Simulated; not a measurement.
TaNO (P2₁/c, No. 14)

These are r²SCAN (plane waves, PAW) values and carry that method's errors.

Settings: plane-wave cutoff 560 eV, 8×8×8 k mesh, Fermi–Dirac smearing 0.01 eV, scalar-relativistic PAW data made under PBE.

Cell: relaxed at this level.

- band gap: 2.35 eV (on the SCF k mesh)

Spin–orbit coupling is not included.

Computed values are for the static lattice.

Cost on a shared machine: very roughly 9 core-minutes.
